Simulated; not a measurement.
## [CH$_{3}$···H···O], triplet: transfer scan

Starting geometry:

```xyz
6

C    -1.1649    0.0000    0.0000
H    -1.5281    1.0273    0.0000
H    -1.5281   -0.5137    0.8897
H    -1.5281   -0.5137   -0.8897
H    -0.0753    0.0000    0.0000
O     1.1681    0.0000    0.0000
```

From there H5 is moved from one fragment to the other while all else, the fragments' distance too, stays fixed; atoms are numbered as listed. Energies are in kcal/mol, counted from the starting geometry at the same level.

Basis cc-pVDZ. Correlated methods freeze the noble-gas cores. Prefix R: restricted or restricted open-shell reference; prefix U: unrestricted.

Full CI isn't at hand for all of this; UCCSDT(Q) serves as the reference, and is uncertain by about the last step of the cluster series. The frozen core follows each run's orbitals, which can shift R against U totals by a few meV.

```csv
distance C1-H5 (Å),UCCSDT(Q),error RHF,error UHF,error RCCSD,error UCCSD(T),error RCCSDT,error UCCSDT
1.013,2.3,-5.0,-3.6,-0.4,-0.1,0.0,0.0
1.090,0.0,0.0,0.0,0.0,0.0,0.0,0.0
1.126,0.1,2.7,1.7,0.2,0.0,0.0,0.0
1.162,0.7,5.4,3.1,0.3,0.1,0.0,0.0
1.198,1.3,7.6,4.2,0.4,0.1,0.1,0.0
1.234,2.1,8.6,4.8,0.4,0.1,0.1,0.1
1.271,2.8,8.0,4.7,0.4,0.1,0.1,0.1
1.307,3.7,6.4,4.2,0.2,0.1,0.1,0.0
1.343,5.0,4.4,3.2,0.1,0.1,0.0,0.0
```

Errors are those of relative energies. In total energy the starting point itself misses UCCSDT(Q) by: RHF 211.5, UHF 205.2, RCCSD 4.6, UCCSD(T) 0.6, RCCSDT 0.3, UCCSDT 0.2 kcal/mol.

Spread of the error over the points with a reference, to 1.343 Å (largest less smallest): UCCSDT 0.1, RCCSDT 0.1, UCCSD(T) 0.2, RCCSD 0.8, UHF 8.4, RHF 13.6 kcal/mol.

Time and hardware: 155 timed runs behind this (inputs of 6 atoms) needed 0.66 to 88 s of wall time each (median 10 s), on one thread of Arm Neoverse V1. For example: CCSD(T)/cc-pVDZ (18 runs), 2.7 to 13 s each; CCSDT(Q)/cc-pVDZ (18 runs), 62 to 79 s each. Launch command: `dft run in.yaml --threads 1 --pin off --events-out ev --progress --plain --max-ram 2393MiB`. Each time covers all that its run computed. The hosts were shared, and the program was a development build.
